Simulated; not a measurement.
The input, for the program:

```yaml
crystal:
  periodic: [false, false, false]
  atoms:
    - {symbol: As, position_ang: [0.000180, 0.000018, -0.032875]}
    - {symbol: H, position_ang: [1.259297, 0.013995, 0.821503]}
    - {symbol: H, position_ang: [-0.648855, 1.086822, 0.811601]}
    - {symbol: H, position_ang: [-0.623856, -1.102121, 0.810570]}
basis:
  gaussian: {orbitals: "6-31G*"}
correlation: {method: sc_nevpt2, electrons: outside_noble_gas, active_space: {window: {electrons: 2, orbitals: 2}, states: [{multiplicity: 1, weights: [0]}]}}
```

```sh
$ dft run in.yaml --threads 1 --pin off --events-out ev --progress --plain --max-ram 2393MiB
```

(1) One thing in this input was set wrong on purpose, beside settings that are merely unusual. What is the gravest fault, and what does the program do?

Results:

(1) Impossible set of states or weights. How the run ends: refused.
```
Error: set 0 asks for 1 states and needs as many positive weights; it has [0.0]
```

Run time: the run behind this (4 atoms in its input) lasted 0.03 s of wall time on one thread of Arm Neoverse V1. The host was shared, and the program was a development build.
